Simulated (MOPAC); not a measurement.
MOPAC input (PM6):

```
PM6 FORCE THERMO(298,298) PRECISE LET CHARGE=-1 GEO-OK AUX(PRECISION=9) THREADS=1
CCl3

C     0.01825639 1   -0.00739299 1    0.67984395 1
Cl   -0.01196713 1    1.69066973 1   -0.05723881 1
Cl    1.46593700 1   -0.83506819 1   -0.12439238 1
Cl   -1.46008301 1   -0.85312601 1   -0.04601404 1
```

From the last part of the output:

```
    Cl    4   1.757578   0.496699   0.496732   2.223465

          HEAT OF FORMATION =     -60.314104 KCALS/MOLE

          ZERO POINT ENERGY       3.655 KCAL/MOL

           NORMAL COORDINATE ANALYSIS (Total motion = 1 Angstrom)

   Root No.       1         2         3         4         5         6

                 1 E       1 E       1 A1      2 A1      2 E       2 E

                 205.7     205.7     294.4     586.1     632.5     632.5

           1   -0.0579    0.1596    0.1227    0.2557    0.6164    0.1343
           2   -0.1278   -0.0930    0.1584    0.3301   -0.2786    0.5204
           3    0.1221   -0.0217    0.2240    0.4667   -0.1407   -0.4417
           4   -0.0751    0.2069    0.1967   -0.1225   -0.1529   -0.0333
           5    0.2472    0.0166   -0.0723   -0.0131   -0.0009   -0.0136
           6   -0.1251   -0.1488   -0.1022   -0.0185   -0.0071    0.0079
           7    0.2547   -0.0553   -0.1191    0.0179   -0.0331    0.0179
           8   -0.0806   -0.1883    0.1724   -0.1219    0.1000   -0.1159
           9   -0.0663    0.1828   -0.1022   -0.0185    0.0104    0.0023
          10   -0.1600   -0.2057   -0.1191    0.0179   -0.0228   -0.0301
          11   -0.1234    0.2032   -0.1538    0.0231   -0.0047   -0.0469
          12    0.1501   -0.0266    0.1285   -0.1211    0.0444    0.1395

           MASS-WEIGHTED COORDINATE ANALYSIS (NORMAL COORDINATES)

   Root No.       1         2         3         4         5         6

                 1 E       1 E       1 A1      2 A1      2 E       2 E

                 205.7     205.7     294.4     586.1     632.5     632.5

           1   -0.0727   -0.1913    0.1623    0.3514    0.8026    0.1828
           2   -0.1523    0.1144    0.2095    0.4536   -0.3709    0.6706
           3    0.1476    0.0239    0.2962    0.6413   -0.1775   -0.5745
           4   -0.1619   -0.4261    0.4469   -0.2892   -0.3420   -0.0779
           5    0.5114   -0.0420   -0.1643   -0.0309   -0.0017   -0.0303
           6   -0.2544    0.3120   -0.2322   -0.0437   -0.0162    0.0174
           7    0.5290    0.1065   -0.2707    0.0423   -0.0747    0.0391
           8   -0.1610    0.3924    0.3917   -0.2877    0.2270   -0.2556
           9   -0.1430   -0.3763   -0.2322   -0.0437    0.0232    0.0053
          10   -0.3248    0.4310   -0.2707    0.0423   -0.0504   -0.0676
          11   -0.2617   -0.4169   -0.3494    0.0546   -0.0094   -0.1045
          12    0.3115    0.0504    0.2920   -0.2859    0.0963    0.3117

          DESCRIPTION OF VIBRATIONS

 VIBRATION          2    1E          ATOM PAIR     ENERGY CONTRIBUTION    RADIAL
 FREQUENCY           205.74         Cl2 -- Cl3         +20.9% ( 90.2%)      2.5%
 TRANSITION DIPOLE   0.3880         Cl2 -- Cl4         +19.9% ( 88.1%)     60.0%
 TRAVEL (Ang.)       0.1741         Cl3 -- Cl4         +19.5% ( 87.2%)     87.3%
 REDUCED MASS       10.8123         C 1 -- Cl4         +16.4% ( 79.9%)      0.2%
 EFFECTIVE MASS     36.3708         C 1 -- Cl3         +12.6% ( 70.1%)     11.6%
 FORCE CONSTANT      0.2697         C 1 -- Cl2         +10.8% ( 64.9%)     33.9%

 VIBRATION          3    1A1         ATOM PAIR     ENERGY CONTRIBUTION    RADIAL
 FREQUENCY           294.39         Cl3 -- Cl4         +18.4% ( 81.6%)    100.0%
 TRANSITION DIPOLE   0.0095         Cl2 -- Cl4         +18.4% ( 81.6%)    100.0%
 TRAVEL (Ang.)       0.1625         Cl2 -- Cl3         +18.4% ( 81.6%)    100.0%
 REDUCED MASS        8.6778         C 1 -- Cl4         +15.0% ( 73.7%)     16.2%
 EFFECTIVE MASS     33.7966         C 1 -- Cl2         +15.0% ( 73.7%)     16.2%
 FORCE CONSTANT      0.4431         C 1 -- Cl3         +15.0% ( 73.7%)     16.2%

 VIBRATION          4    2A1         ATOM PAIR     ENERGY CONTRIBUTION    RADIAL
 FREQUENCY           586.05         C 1 -- Cl4         +30.9% ( 84.3%)     36.8%
 TRANSITION DIPOLE   3.5692         C 1 -- Cl2         +30.9% ( 84.3%)     36.8%
 TRAVEL (Ang.)       0.1248         C 1 -- Cl3         +30.9% ( 84.3%)     36.8%
 REDUCED MASS        7.3821         Cl2 -- Cl4          +2.5% ( 23.9%)    100.0%
 EFFECTIVE MASS     17.0868
 FORCE CONSTANT      1.4938

 VIBRATION          6    2E          ATOM PAIR     ENERGY CONTRIBUTION    RADIAL
 FREQUENCY           632.48         C 1 -- Cl4         +35.9% ( 93.4%)     86.8%
 TRANSITION DIPOLE   6.6158         C 1 -- Cl3         +32.5% ( 88.8%)     61.0%
 TRAVEL (Ang.)       0.1116         C 1 -- Cl2         +28.0% ( 82.4%)      7.5%
 REDUCED MASS        8.5530         Cl3 -- Cl4          +1.6% ( 19.7%)      2.2%
 EFFECTIVE MASS     15.4765
 FORCE CONSTANT      2.0159

      SYMMETRY NUMBER FOR POINT-GROUP C3v =  3

          SYSTEM IS A GROUND STATE

 CCl3

          MOLECULE IS NOT LINEAR

          THERE ARE  6 GENUINE VIBRATIONS IN THIS SYSTEM
          THIS THERMODYNAMICS CALCULATION IS LIMITED TO
          MOLECULES WHICH HAVE NO INTERNAL ROTATIONS

                    CALCULATED THERMODYNAMIC PROPERTIES
                                          *
   TEMP. (K)   PARTITION FUNCTION   H.O.F.    ENTHALPY  HEAT CAPACITY ENTROPY
                                   KCAL/MOL   CAL/MOLE    CAL/K/MOL  CAL/K/MOL

 298.00  VIB.     0.3892D+01                  1244.0249     8.3342     6.8751
         ROT.     0.7009D+05                   888.2803     2.9808    25.1531
         INT.     0.2728D+06                  2132.3052    11.3150    32.0282
         TRA.     0.1245D+28                  1480.4672     4.9680    40.2185
         TOT.                      -60.314    3612.7724    16.2830    72.2467

   *: NOTE: HEATS OF FORMATION ARE RELATIVE TO THE
            ELEMENTS IN THEIR STANDARD STATE AT 298K
              (=  Standard Enthalpy of Formation).

            Hvib:  Zero-point energy is not included.
                   frequencies of less than zero cm-1 are not included.
            Hrot = (3/2)RT
            Htra = (3/2)RT + pV = (5/2)RT

            Heat capacity is Cp, not Cv

          For more information, see: HTTP://OpenMOPAC.net/Manual/thermochemistry.html

           FORCE CONSTANT IN CARTESIAN COORDINATES (Millidynes/A)

    ATOM   CHEMICAL       X               Y               Z
   NUMBER   SYMBOL  FORCE CONSTANT  FORCE CONSTANT  FORCE CONSTANT

      1       C        2.246963        2.200272        2.083626
      2      Cl        2.174003        0.295966        0.259052
      3      Cl        0.462193        2.007777        0.259052
      4      Cl        0.462193        0.548306        1.718523

 **********************
 *                    *
 * JOB ENDED NORMALLY *
 *                    *
 **********************

 == MOPAC DONE ==
```

The dipole moment of an ion depends on the origin.
